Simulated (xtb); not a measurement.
**C2H6N2 (SMILES C1NCN1) at GFN2-xTB**

What is the vertical singlet–triplet gap of C2H6N2 at GFN2-xTB? 

The results are computed with xtb 6.7.1.

5 further runs of the same task are left out: 5 set aside as unsound or not needed.

## (1) The structure to begin with

The species is C2H6N2 (10 atoms), meant as a singlet with charge 0. SMILES: `C1NCN1`. The shape was relaxed beforehand at GFN2-xTB.

Bond lengths: C1–N2 1.462 Å, N2–C3 1.462 Å, C1–N4 1.462 Å, C3–N4 1.462 Å, C1–H5 1.102 Å, C1–H6 1.095 Å, N2–H7 1.013 Å, C3–H8 1.095 Å, C3–H9 1.103 Å, N4–H10 1.013 Å. Some angles: C1–N2–C3 88.4°, N2–C1–N4 90.1°, N2–C3–N4 90.1°, C1–N4–C3 88.4°, C1–N2–H7 116.0°, C3–N2–H7 116.1°, N2–C1–H5 115.4°, N2–C1–H6 112.9°, N4–C1–H5 115.4°, N4–C1–H6 112.9°.

## (2) Energy and gradient at GFN2-xTB

The input, coord:

```
$coord
     -0.784423424606      1.388251392660     -1.076862321844  c
      0.062557493630      1.285983194247      1.551608767503  n
      0.450614643048     -1.432539014117      1.241757933753  c
     -0.958952860298     -1.369363580044     -1.133712842577  n
      0.570351469756      2.225086371332     -2.420015400540  h
     -2.620895177314      2.316828795231     -1.297138247561  h
      1.620793530652      2.315169615693      1.971876298716  h
     -0.490914942381     -2.551680178547      2.706579139257  h
      2.438266375452     -2.042759925650      1.090220795819  h
     -0.130547949868     -2.231539786048     -2.628266998926  h
$end
```

On the command line:

```
xtb coord --json --grad --gfn 2 > xtb.out 2> xtb.err
```

Output:

```text
* xtb version 6.7.1
[...]
          :  # basis functions                  22          :
[...]
          :  # electrons                        24          :
[...]
          :  Hamiltonian                  GFN2-xTB          :
[...]
          :  net charge                          0          :
          :  unpaired electrons                  0          :
[...]
   *** convergence criteria satisfied after 9 iterations ***
[...]
         ::                     SUMMARY                     ::
         :::::::::::::::::::::::::::::::::::::::::::::::::::::
         :: total energy             -13.132953144140 Eh    ::
         :: gradient norm              0.000898789073 Eh/a0 ::
         :: HOMO-LUMO gap              8.938730881283 eV    ::
         ::.................................................::
         :: SCC energy               -13.273925857572 Eh    ::
         :: -> isotropic ES            0.016959972805 Eh    ::
         :: -> anisotropic ES          0.004906071933 Eh    ::
         :: -> anisotropic XC          0.015948114569 Eh    ::
         :: -> dispersion             -0.004318698678 Eh    ::
         :: repulsion energy           0.140972713432 Eh    ::
         :: add. restraining           0.000000000000 Eh    ::
         :: total charge               0.000000000000 e     ::
         :::::::::::::::::::::::::::::::::::::::::::::::::::::
[...]
        12        2.0000           -0.3592158              -9.7748 (HOMO)
        13                         -0.0307235              -0.8360 (LUMO)
[...]
     #   Z          covCN         q      C6AA      α(0)
     1   6 c        4.069     0.099    18.870     6.170
     2   7 n        2.831    -0.272    27.027     7.721
     3   6 c        4.069     0.099    18.868     6.170
     4   7 n        2.831    -0.272    27.027     7.721
     5   1 h        0.923    -0.002     3.099     2.753
     6   1 h        0.924     0.042     2.429     2.437
     7   1 h        0.860     0.134     1.517     1.929
     8   1 h        0.924     0.041     2.429     2.437
     9   1 h        0.923    -0.002     3.102     2.754
    10   1 h        0.860     0.134     1.517     1.929
[...]
     #   Z sym  total        # sym  WBO       # sym  WBO       # sym  WBO
 ---------------------------------------------------------------------------
     1   6 c    3.974 --     2 n    1.008     4 n    1.008     6 h    0.971
                             5 h    0.969
     2   7 n    3.035 --     3 c    1.008     1 c    1.008     7 h    0.964
     3   6 c    3.974 --     4 n    1.008     2 n    1.008     8 h    0.970
                             9 h    0.969
     4   7 n    3.035 --     3 c    1.008     1 c    1.008    10 h    0.964
     5   1 h    1.000 --     1 c    0.969
     6   1 h    0.998 --     1 c    0.971
     7   1 h    0.982 --     2 n    0.964
     8   1 h    0.998 --     3 c    0.970
     9   1 h    1.000 --     3 c    0.969
    10   1 h    0.982 --     4 n    0.964
 ---------------------------------------------------------------------------
[...]
molecular dipole:
                 x           y           z       tot (Debye)
 q only:        0.274       0.020      -0.124
   full:        0.938       0.065      -0.422       2.620
molecular quadrupole (traceless):
[...]
          | TOTAL ENERGY              -13.132953144140 Eh   |
          | GRADIENT NORM               0.000898789073 Eh/α |
          | HOMO-LUMO GAP               8.938730881283 eV   |
           -------------------------------------------------
[...]
```

Standard error:

```text
normal termination of xtb
```

Run time: 0.03 s. Hardware: 1 thread of Intel Xeon Platinum 8559C (Emerald Rapids), shared host.

## (3) The triplet, same level

The input, detailed.inp:

```
$chrg 0
$spin 2
$end
```

The input, input.sdf:

```

     RDKit          3D

 10 10  0  0  0  0  0  0  0  0999 V2000
   -0.4151    0.7346   -0.5699 C   0  0  0  0  0  0  0  0  0  0  0  0
    0.0331    0.6805    0.8211 N   0  0  0  0  0  0  0  0  0  0  0  0
    0.2385   -0.7581    0.6571 C   0  0  0  0  0  0  0  0  0  0  0  0
   -0.5075   -0.7246   -0.5999 N   0  0  0  0  0  0  0  0  0  0  0  0
    0.3018    1.1775   -1.2806 H   0  0  0  0  0  0  0  0  0  0  0  0
   -1.3869    1.2260   -0.6864 H   0  0  0  0  0  0  0  0  0  0  0  0
    0.8577    1.2251    1.0435 H   0  0  0  0  0  0  0  0  0  0  0  0
   -0.2598   -1.3503    1.4323 H   0  0  0  0  0  0  0  0  0  0  0  0
    1.2903   -1.0810    0.5769 H   0  0  0  0  0  0  0  0  0  0  0  0
   -0.0691   -1.1809   -1.3908 H   0  0  0  0  0  0  0  0  0  0  0  0
  2  1  1  0
  3  2  1  0
  4  3  1  0
  4  1  1  0
  5  1  1  0
  6  1  1  0
  7  2  1  0
  8  3  1  0
  9  3  1  0
 10  4  1  0
M  END
$$$$
```

On the command line:

```
xtb input.sdf --grad -I detailed.inp --gfn 2 > out.txt
```

Output:

```text
* xtb version 6.7.1
[...]
          :  # basis functions                  22          :
[...]
          :  # electrons                        24          :
[...]
          :  Hamiltonian                  GFN2-xTB          :
[...]
          :  net charge                          0          :
          :  unpaired electrons                  2          :
[...]
   *** convergence criteria satisfied after 11 iterations ***
[...]
         ::                     SUMMARY                     ::
         :::::::::::::::::::::::::::::::::::::::::::::::::::::
         :: total energy             -12.793957666384 Eh    ::
         :: gradient norm              0.335396032867 Eh/a0 ::
         :: HOMO-LUMO gap              1.715865759914 eV    ::
         ::.................................................::
         :: SCC energy               -12.934920242930 Eh    ::
         :: -> isotropic ES            0.014743168097 Eh    ::
         :: -> anisotropic ES          0.005825634247 Eh    ::
         :: -> anisotropic XC          0.008493195922 Eh    ::
         :: -> dispersion             -0.004170568142 Eh    ::
         :: repulsion energy           0.140962576546 Eh    ::
         :: add. restraining           0.000000000000 Eh    ::
         :: total charge               0.000000000000 e     ::
         :::::::::::::::::::::::::::::::::::::::::::::::::::::
[...]
        13        1.0000           -0.0078888              -0.2147 (HOMO)
        14                          0.0551681               1.5012 (LUMO)
[...]
     #   Z          covCN         q      C6AA      α(0)
     1   6 C        4.069     0.012    20.291     6.398
     2   7 N        2.831    -0.253    26.556     7.654
     3   6 C        4.068     0.012    20.285     6.397
     4   7 N        2.831    -0.252    26.551     7.653
     5   1 H        0.923     0.047     2.352     2.398
     6   1 H        0.924     0.055     2.261     2.351
     7   1 H        0.860     0.138     1.486     1.910
     8   1 H        0.924     0.055     2.258     2.350
     9   1 H        0.923     0.047     2.354     2.400
    10   1 H        0.860     0.138     1.486     1.910
[...]
     #   Z sym  total        # sym  WBO       # sym  WBO       # sym  WBO
 ---------------------------------------------------------------------------
     1   6 C    3.876 --     2 N    0.929     4 N    0.928     6 H    0.921
                             5 H    0.901     3 C    0.167
     2   7 N    3.255 --     1 C    0.929     3 C    0.928     7 H    0.925
                             4 N    0.342
     3   6 C    3.877 --     4 N    0.929     2 N    0.928     8 H    0.921
                             9 H    0.901     1 C    0.167
     4   7 N    3.255 --     3 C    0.929     1 C    0.928    10 H    0.925
                             2 N    0.342
     5   1 H    0.991 --     1 C    0.901
     6   1 H    0.994 --     1 C    0.921
     7   1 H    0.980 --     2 N    0.925
     8   1 H    0.994 --     3 C    0.921
     9   1 H    0.991 --     3 C    0.901
[...]
molecular dipole:
                 x           y           z       tot (Debye)
 q only:        0.399       0.027      -0.180
   full:        0.746       0.050      -0.335       2.082
molecular quadrupole (traceless):
[...]
          | TOTAL ENERGY              -12.793957666384 Eh   |
          | GRADIENT NORM               0.335396032867 Eh/α |
          | HOMO-LUMO GAP               1.715865759914 eV   |
           -------------------------------------------------
[...]
```

Standard error:

```text
normal termination of xtb
```

Run time: 0.03 s. Hardware: 1 thread of Intel Xeon Platinum 8559C (Emerald Rapids), shared host.

## (4) What came out

Level: GFN2-xTB.

| quantity | value |
| --- | --- |
| singlet: total energy | -13.13295 Eh |
| singlet: dipole moment | 2.62 D |
| singlet: HOMO energy | -9.77 eV |
| singlet: LUMO energy | -0.84 eV |
| singlet: HOMO–LUMO gap | 8.94 eV |
| singlet: dispersion energy | -11.34 kJ/mol |
| singlet: largest force on an atom | 0.027 eV/Å |
| singlet: mean polarisability (D4 model) | 42.0 bohr³ |
| triplet: total energy | -12.79396 Eh |
| triplet: dipole moment | 2.08 D |
| triplet: HOMO energy (partly filled) | -0.21 eV |
| triplet: LUMO energy | 1.50 eV |
| triplet: dispersion energy | -10.95 kJ/mol |
| triplet: largest force on an atom | 11.899 eV/Å |
| triplet: mean polarisability (D4 model) | 41.4 bohr³ |
| vertical energy of the triplet above the singlet | 9.225 eV |

The method runs without spin polarisation, so open shells lack the exchange term that lowers high spin: such gaps come out too high and can have the wrong sign. At this shape the triplet lies 9.22 eV (890 kJ/mol) above the singlet. Mulliken charges (singlet) run from -0.27 on N2 to +0.13 on H7.
